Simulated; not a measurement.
# C5H12S (butyl methyl sulfide): levels of theory compared

Aim: a comparison of 6 runs (B3LYP/6-31G*, PBE/6-31G*, wB97X/6-31G*, MP2/6-31G*, CCSD/6-31G*) of C5H12S (butyl methyl sulfide). 

The results are computed with an electronic-structure code.

36 further runs of the same task are left out: 36 set aside as unsound or not needed. Runs told in other sessions of the task aren't counted.

## 1. The molecule

C5H12S: 18 atoms, total charge 0, spin state singlet. SMILES: `CCCCSC`. The C3–H12 distance was set to 2.414 Å, away from the relaxed value. At this shape a bond of the SMILES string is far longer than usual.

Bond lengths: C1–C2 1.518 Å, C2–C3 1.519 Å, C3–C4 1.520 Å, C4–S5 1.807 Å, S5–C6 1.796 Å, C1–H7 1.094 Å, C1–H8 1.094 Å, C1–H9 1.092 Å, C2–H10 1.094 Å, C2–H11 1.097 Å, C3–H13 1.096 Å, C4–H14 1.094 Å, C4–H15 1.094 Å, C6–H16 1.090 Å, C6–H17 1.091 Å, C6–H18 1.092 Å. Some angles: C1–C2–C3 112.7°, C2–C3–C4 114.1°, C3–C4–S5 115.7°, C4–S5–C6 100.4°, C1–C2–H10 110.1°, C1–C2–H11 109.7°, C3–C2–H10 109.0°, C3–C2–H11 109.0°, C2–C1–H7 111.1°, C2–C1–H8 111.4°.

## 2. A single-point energy at B3LYP/6-31G(d) (spherical functions) (run 1)

Input file input.yaml:

```yaml
basis:
  gaussian:
    orbitals: 6-31G_st_-spherical.json
crystal:
  periodic: [false, false, false]
  atoms:
    - {symbol: C, position_ang: [1.139271, 0.819170, 2.134831]}
    - {symbol: C, position_ang: [1.252601, 1.054620, 0.639251]}
    - {symbol: C, position_ang: [0.066771, 0.503470, -0.132989]}
    - {symbol: C, position_ang: [0.133701, 0.749920, -1.631549]}
    - {symbol: S, position_ang: [0.079801, 2.481730, -2.143509]}
    - {symbol: C, position_ang: [-1.623599, 2.885650, -1.741049]}
    - {symbol: H, position_ang: [0.246881, 1.302920, 2.542401]}
    - {symbol: H, position_ang: [1.068661, -0.247660, 2.366221]}
    - {symbol: H, position_ang: [2.004321, 1.217770, 2.669461]}
    - {symbol: H, position_ang: [1.344261, 2.125420, 0.433721]}
    - {symbol: H, position_ang: [2.171761, 0.592130, 0.260081]}
    - {symbol: H, position_ang: [-0.086610, -1.879390, 0.223800]}
    - {symbol: H, position_ang: [-0.861879, 0.923920, 0.269531]}
    - {symbol: H, position_ang: [1.078821, 0.373980, -2.034769]}
    - {symbol: H, position_ang: [-0.668569, 0.217230, -2.150449]}
    - {symbol: H, position_ang: [-1.795439, 3.905740, -2.086009]}
    - {symbol: H, position_ang: [-1.811899, 2.848600, -0.667179]}
    - {symbol: H, position_ang: [-2.316609, 2.219990, -2.260109]}
output: {orbitals: {seedname: orbitals}}
accuracy: high
hamiltonian:
  xc: {name: B3LYP}
```

The basis set 6-31G* is read from a file made from the Basis Set Exchange's data (not shown).

Command:

```
$ dft run input.yaml --threads 1 --pin off --max-ram 3480MiB --events-out events.jsonl --progress --plain --runs-dir runs
```

Output:

```text
Warning: RAYON_NUM_THREADS=1 ignored (pool sized by the plan → 1); use --threads N
Functional definition: B3LYP
  name "B3LYP"
  parameter a0 = 0.2
  parameter ax = 0.72
  parameter ac = 0.81
  exchange = (1 - a0 - ax)*slater_x + ax*b88_x + a0*exact_x
  correlation = (1 - ac)*vwn_rpa_c + ac*lyp_c
2897 factors; integrals over basis functions are off by at most 8.4e-9 eV
mean field evaluation 1: about -16198.8778 eV, gradient 6.8e1 eV
mean field evaluation 2: about -16183.8174 eV, gradient 9.4e1 eV
mean field evaluation 4: about -16210.9281 eV, gradient 1.5e1 eV
mean field evaluation 8: about -16212.1006 eV, gradient 1.3e0 eV
mean field evaluation 16: about -16212.1063 eV, gradient 3.3e-4 eV
mean field -16212.10632806 eV, -595.7839185959 hartree, gradient 3.3e-8 eV, S^2 0.000000; 0 other end points of the search recorded, 0 dependent functions left out
reference -16212.10637302 eV, -595.7839202481 hartree; 29, 29 occupied and 83, 83 virtual orbitals, 2897 factors
Total energy: -16212.10637302 eV, -595.7839202481 hartree
```

Run time: 19 s. Hardware: 1 thread of Arm Neoverse V1, shared host; peak memory 0.51 GiB.

## 3. The energy at PBE/6-31G(d) (spherical functions) (run 2)

Input file job.yaml:

```yaml
crystal:
  periodic: [false, false, false]
  atoms:
    - symbol: C
      position_ang: [1.139271, 0.819170, 2.134831]
    - symbol: C
      position_ang: [1.252601, 1.054620, 0.639251]
    - symbol: C
      position_ang: [0.066771, 0.503470, -0.132989]
    - symbol: C
      position_ang: [0.133701, 0.749920, -1.631549]
    - symbol: S
      position_ang: [0.079801, 2.481730, -2.143509]
    - symbol: C
      position_ang: [-1.623599, 2.885650, -1.741049]
    - symbol: H
      position_ang: [0.246881, 1.302920, 2.542401]
    - symbol: H
      position_ang: [1.068661, -0.247660, 2.366221]
    - symbol: H
      position_ang: [2.004321, 1.217770, 2.669461]
    - symbol: H
      position_ang: [1.344261, 2.125420, 0.433721]
    - symbol: H
      position_ang: [2.171761, 0.592130, 0.260081]
    - symbol: H
      position_ang: [-0.086610, -1.879390, 0.223800]
    - symbol: H
      position_ang: [-0.861879, 0.923920, 0.269531]
    - symbol: H
      position_ang: [1.078821, 0.373980, -2.034769]
    - symbol: H
      position_ang: [-0.668569, 0.217230, -2.150449]
    - symbol: H
      position_ang: [-1.795439, 3.905740, -2.086009]
    - symbol: H
      position_ang: [-1.811899, 2.848600, -0.667179]
    - symbol: H
      position_ang: [-2.316609, 2.219990, -2.260109]
basis:
  gaussian:
    orbitals: 6-31G_st_-spherical.json
hamiltonian:
  xc: pbe
accuracy: high
output: {orbitals: {seedname: orbitals}}
```

The basis set 6-31G* is read from a file made from the Basis Set Exchange's data (not shown).

Command:

```
$ dft run job.yaml --threads 1 --pin off --max-ram 3480MiB --events-out events.jsonl --progress --plain --runs-dir runs
```

Output:

```text
Warning: RAYON_NUM_THREADS=1 ignored (pool sized by the plan → 1); use --threads N
Functional definition: PBE
  name "PBE"
  parameter kappa = 0.804
  parameter beta = 0.06672455060314922
  exchange = pbe_x(kappa = kappa, mu = beta*pi^2/3)
  correlation = pbe_c(beta = beta)
2897 factors; integrals over basis functions are off by at most 8.4e-9 eV
mean field evaluation 1: about -16179.6809 eV, gradient 8.2e1 eV
mean field evaluation 2: about -16143.1489 eV, gradient 1.3e2 eV
mean field evaluation 4: about -16198.5504 eV, gradient 1.3e1 eV
mean field evaluation 8: about -16199.1580 eV, gradient 2.1e-1 eV
mean field evaluation 16: about -16199.1376 eV, gradient 1.3e-4 eV
mean field -16199.13755427 eV, -595.3073249498 hartree, gradient 7.7e-8 eV, S^2 0.000000; 0 other end points of the search recorded, 0 dependent functions left out
reference -16199.13755746 eV, -595.3073250667 hartree; 29, 29 occupied and 83, 83 virtual orbitals, 2897 factors
Total energy: -16199.13755746 eV, -595.3073250667 hartree
```

Wall time 15 s (1 thread of Arm Neoverse V1, shared host); peak memory 0.39 GiB.

Runs 3 to 5 aren't shown in full; the table further down has their settings and results.

## 4. A single-point energy at CCSD/6-31G(d) (spherical functions) (run 6)

Input file job.yaml:

```yaml
crystal:
  periodic: [false, false, false]
  atoms:
    - {symbol: C, position_ang: [1.139271, 0.819170, 2.134831]}
    - {symbol: C, position_ang: [1.252601, 1.054620, 0.639251]}
    - {symbol: C, position_ang: [0.066771, 0.503470, -0.132989]}
    - {symbol: C, position_ang: [0.133701, 0.749920, -1.631549]}
    - {symbol: S, position_ang: [0.079801, 2.481730, -2.143509]}
    - {symbol: C, position_ang: [-1.623599, 2.885650, -1.741049]}
    - {symbol: H, position_ang: [0.246881, 1.302920, 2.542401]}
    - {symbol: H, position_ang: [1.068661, -0.247660, 2.366221]}
    - {symbol: H, position_ang: [2.004321, 1.217770, 2.669461]}
    - {symbol: H, position_ang: [1.344261, 2.125420, 0.433721]}
    - {symbol: H, position_ang: [2.171761, 0.592130, 0.260081]}
    - {symbol: H, position_ang: [-0.086610, -1.879390, 0.223800]}
    - {symbol: H, position_ang: [-0.861879, 0.923920, 0.269531]}
    - {symbol: H, position_ang: [1.078821, 0.373980, -2.034769]}
    - {symbol: H, position_ang: [-0.668569, 0.217230, -2.150449]}
    - {symbol: H, position_ang: [-1.795439, 3.905740, -2.086009]}
    - {symbol: H, position_ang: [-1.811899, 2.848600, -0.667179]}
    - {symbol: H, position_ang: [-2.316609, 2.219990, -2.260109]}
basis:
  gaussian:
    orbitals: 6-31G_st_-spherical.json
correlation:
  method: ccsd
  frozen_orbitals: {C: 1, H: 0, S: 5}
accuracy: high
scf:
  omitted_lower_state_checks: [cluster_reference, increment]
```

The basis set 6-31G* is read from a file made from the Basis Set Exchange's data (not shown).

Command:

```
$ dft run job.yaml --threads 1 --pin off --max-ram 3480MiB --events-out events.jsonl --progress --plain --runs-dir runs
```

Output:

```text
Warning: RAYON_NUM_THREADS=1 ignored (pool sized by the plan → 1); use --threads N
[... 12 lines left out ...]
10 core orbitals not correlated: weight in the atoms' cores, before any rotation towards them, 1.000 or more for the frozen orbitals, at most 0.000 for the correlated occupied ones
[... 28 lines left out ...]
WARN: these amplitudes may be one of several solutions (largest doubles amplitude 0.38, level shift 0.87 eV)
Total energy: -16178.12562811 eV, -594.5351509055 hartree
Checks for a lower state left out: cluster_reference, increment
```

Wall time 74 s (1 thread of Arm Neoverse V1, shared host); peak memory 1.1 GiB.

## 5. The series

| run | level | Cartesian functions | frozen core orbitals | energy (Eh) | HOMO energy (eV) | LUMO energy (eV) | HOMO–LUMO gap (eV) | wall time |
| --- | --- | --- | --- | --- | --- | --- | --- | --- |
| 1 | B3LYP/6-31G* (spherical functions) | no | – | -595.783920 | -6.19 | -2.68 | 3.51 | 19 s |
| 2 | PBE/6-31G* (spherical functions) | no | – | -595.307325 | -5.27 | -3.25 | 2.02 | 15 s |
| 3 | wB97X/6-31G* (spherical functions) | no | – | -595.694242 | -8.54 | -0.53 | 8.01 | 65 s |
| 4 | B3LYP/6-31G* (Cartesian functions) | yes | – | -595.790298 | -6.19 | -2.68 | 3.51 | 20 s |
| 5 | MP2/6-31G* (spherical functions) | no | 10 | -594.436506 | – | – | – | 14 s |
| 6 | CCSD/6-31G* (spherical functions) | no | 10 | -594.535151 | – | – | – | 74 s |

## 6. Results

```
                                           quantity          value
                                run 6: total energy  -594.53515 Eh
run 6: correlation energy (10 core orbitals frozen)     -898.7 mEh
                               run 6: T1 diagnostic          0.025
```

Over runs 1, 2, 3, 4 the HOMO–LUMO gap runs from 2.02 eV (PBE/6-31G*) to 8.01 eV (wB97X/6-31G*). Totals of different functionals can't be ranked against each other. In runs 5, 6 the log says that unrestricted orbitals would lower the reference, so the values rest on an unstable closed-shell determinant (other closed-shell runs at this shape may share the fault). All runs together took 3.5 min, the longest 74 s.
